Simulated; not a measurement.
Intended: C$_{2}$H$_{6}$O, triplet, at the geometry of the source list (a higher spin typed on purpose: for a closed-shell molecule this is an excited state), the program with PBE0/STO-3G.

The input:
Input:
```yaml
crystal:
  periodic: [false, false, false]
  atoms:
    - {symbol: C, position_ang: [-0.86930000, 0.22680000, 0.20460000]}
    - {symbol: C, position_ang: [0.39090000, -0.35480000, -0.42720000]}
    - {symbol: O, position_ang: [1.55550000, 0.35850000, -0.07850000]}
    - {symbol: H, position_ang: [-1.74190000, -0.32460000, -0.13350000]}
    - {symbol: H, position_ang: [-0.98010000, 1.27070000, -0.07670000]}
    - {symbol: H, position_ang: [-0.81650000, 0.16210000, 1.29060000]}
    - {symbol: H, position_ang: [0.49360000, -1.41380000, -0.14560000]}
    - {symbol: H, position_ang: [0.33390000, -0.29170000, -1.51610000]}
    - {symbol: H, position_ang: [1.63380000, 0.36670000, 0.88230000]}
basis:
  gaussian:
    orbitals: STO-3G
hamiltonian:
  xc: pe0
magnetization: {spin_polarized: true, initial_magnetization: 2}
```

What the program printed (banner, timings and long lists left out):

```
Error: YAML parse error: error: line 17 column 7: hamiltonian.xc: unknown variant `pe0`, expected one of `lda`, `lda-pw`, `pw92`, `pbe`, `pbesol`, `rpbe`, `revpbe`, `blyp`, `pbe0`, `revpbe0`, `b3lyp`, `b3lyp5`, `hse06`, `wpbeh`, `hiss`, `lc_wpbe`, `cam_b3lyp`, `hf`, `r2scan`, `r2scanh`, `r2scan0`, `r2scan50`
  --> <input>:17:7
   |
15 |     orbitals: STO-3G
16 | hamiltonian:
17 |   xc: pe0
   |       ^ hamiltonian.xc: unknown variant `pe0`, expected one of `lda`, `lda-pw`, `pw92`, `pbe`, `pbesol`, `rpbe`, `revpbe`, `blyp`, `pbe0`, `revpbe0`, `b3lyp`, `b3lyp5`, `hse06`, `wpbeh`, `hiss`, `lc_wpbe`, `cam_b3lyp`, `hf`, `r2scan`, `r2scanh`, `r2scan0`, `r2scan50`
18 | magnetization: {spin_polarized: true, initial_magnetization: 2}
   |
```

Why isn't this the intended calculation, and what should change?

The functional is misspelt as pe0. The program stops before any SCF cycle: `Error: YAML parse error: error: line 17 column 7: hamiltonian.xc: unknown variant 'pe0', expected one of 'lda', 'lda-pw', 'pw92', 'pbe', 'pbesol', 'rpbe', 'revpbe', 'blyp', 'pbe0', 'revpbe0', 'b3lyp', 'b3lyp5', 'hse06', 'wpbeh', 'hiss', 'lc_wpbe', 'cam_b3lyp',`. Mend: type pbe0.
Input:
```diff
 hamiltonian:
-  xc: pe0
+  xc: pbe0
 magnetization: {spin_polarized: true, initial_magnetization: 2}
```
The mended run converges to -152.50041 Eh.
